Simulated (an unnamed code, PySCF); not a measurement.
Dimer: HCl (SMILES Cl) (first 2 atoms) with HCl (SMILES Cl); geometry from B3LYP-D3(BJ)/def2-TZVP, rigid monomers moved along the line of their centres of mass till Cl1···H4 is 4.48 Å.
(charge 0, multiplicity 1):
```xyz
4

Cl    -0.163     0.379    -0.102
H      0.964    -0.229    -0.196
Cl     0.647     0.019     5.569
H      0.274     0.204     4.351
```

Interaction energies are E(AB) − E(A) − E(B) at the monomers' geometry in the complex; basis-set methods are counterpoise corrected.

Correlated levels freeze the cores. CBS(a, b) extrapolates the correlation energy as X⁻³ and adds the Hartree–Fock energy of set b.

The values were computed with the unnamed code with Gaussian orbitals; PySCF for the dispersion terms. Values without a source in brackets are computed.

PBE/def2-TZVPPD gives -12.4 meV for the interaction energy.

**Question.** Predict the shift from PBE, with its sign, for: PBE-D3(BJ)/def2-TZVPPD, r2SCAN/def2-TZVPPD, PBE0/def2-TZVPPD, wB97M-V/def2-TZVPPD, MP2/CBS(aug-cc-pV(T+d)Z, aug-cc-pV(Q+d)Z), MP2/CBS(aug-cc-pV(T+d)Z, aug-cc-pV(Q+d)Z) + ΔCCSD(T)/aug-cc-pV(T+d)Z.

**Answer.** PBE-D3(BJ)/def2-TZVPPD -3.6; r2SCAN/def2-TZVPPD 0.5; PBE0/def2-TZVPPD 0.3; wB97M-V/def2-TZVPPD -1.8; MP2/CBS(aug-cc-pV(T+d)Z, aug-cc-pV(Q+d)Z) -2.9; MP2/CBS(aug-cc-pV(T+d)Z, aug-cc-pV(Q+d)Z) + ΔCCSD(T)/aug-cc-pV(T+d)Z -1.9 meV. 2 of 6 lie above PBE; the widest gap is to PBE-D3(BJ)/def2-TZVPPD.
